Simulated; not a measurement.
in.yaml

```yaml
crystal:
  periodic: [false, false, false]
  atoms:
    - {symbol: B, position_ang: [0.000000, 0.000000, 0.177706]}
    - {symbol: C, position_ang: [0.000000, 0.000000, -2.681011]}
    - {symbol: H, position_ang: [0.000000, 0.000000, 2.503305]}
basis:
  gaussian: {orbitals: 6-31G}
magnetization: {spin_polarized: true, initial_magnetization: 2}
hamiltonian: {xc: {name: PBE0}, pseudopotentials: {relativity: scalar}}
correlation: {method: bccd_t, electrons: outside_noble_gas}
scf: {lower_state_search: off}
symmetry: c1
output: {forces: true}
```

```sh
$ dft run in.yaml --threads 1 --pin off --events-out ev --progress --plain --max-ram 2393MiB
```

(1) One thing in this input was set wrong on purpose, beside settings that are merely unusual. What is the gravest fault, and what does the program do?

Results:

(1) Unknown input key. How the run ends: refused.
```
Error: YAML parse error: error: line 13 column 1: unknown field `symmetry`, expected one of crystal, accuracy, basis, kpoints, hamiltonian, magnetization, projection, total_charge, correlation, batch, efield, external_charges, scf, relax, neb, saddle, md, ramp, phonons, dielectric, real_time, elastic, magnetic_configurations, gw, evaluate, workflow, output, checkpoint, execution
  --> <input>:13:1
   |
11 | correlation: {method: bccd_t, electrons: outside_noble_gas}
12 | scf: {lower_state_search: off}
13 | symmetry: c1
   | ^ unknown field `symmetry`, expected one of crystal, accuracy, basis, kpoints, hamiltonian, magnetization, projection, total_charge, correlation, batch, efield, external_charges, scf, relax, neb, saddle, md, ramp, phonons, dielectric, real_time, elastic, magnetic_configurations, gw, evaluate, workflow, output, checkpoint, execution
14 | output: {forces: true}
   |
```

The BCCD(T)/6-31G run behind this (3 atoms in its input) lasted 0.03 s of wall time on one thread of Intel Xeon Platinum 8488C. The host was shared, and the program was a development build.
